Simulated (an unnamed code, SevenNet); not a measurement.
# How the equilibrium volume per atom of 2H WSe2 moves with the method

No measured value is used here.

| level (code) | value (Å³/atom) |
|---|---|
| SevenNet-l3i5 | 23.79 |
| LDA (unnamed code) | … |
| PBE (unnamed code) | 24.35 |
| rVV10 (unnamed code) | 21.38 |
| r²SCAN+rVV10 (unnamed code) | … |
| PBE0-D4 (unnamed code) | 19.47 |

Some entries are withheld; supply them.


- LDA (unnamed code), value (Å³/atom): 19.54
- r²SCAN+rVV10 (unnamed code), value (Å³/atom): 20.67

The crystal itself was run without spin with LDA, PBE, rVV10, r²SCAN+rVV10; a magnetic state was not tried in these runs. Density-functional levels without +SOC have no spin–orbit coupling. SevenNet-l3i5: it was trained on PBE and PBE+U data without a dispersion term, and its long c axis (14.90 Å) is close to PBE's (15.11 Å). LDA: LDA has no dispersion term either, though it tends to give short spacings of layers, chains or molecules. PBE: for a layered or molecular solid the relaxed cell lies over 5 % above the published volume, where the minimum can be shallow. PBE: the cell comes from a level without a dispersion term, which matters for the spacing of layers, chains or molecules. Cutoffs and k meshes differ between the levels. The unnamed code's density-functional and Hartree–Fock values are scalar-relativistic unless marked +SOC, with PAW data made under PBE.

Machine-learned potentials (SevenNet-l3i5) are trained on DFT data: a solid inside that data is no test of them.
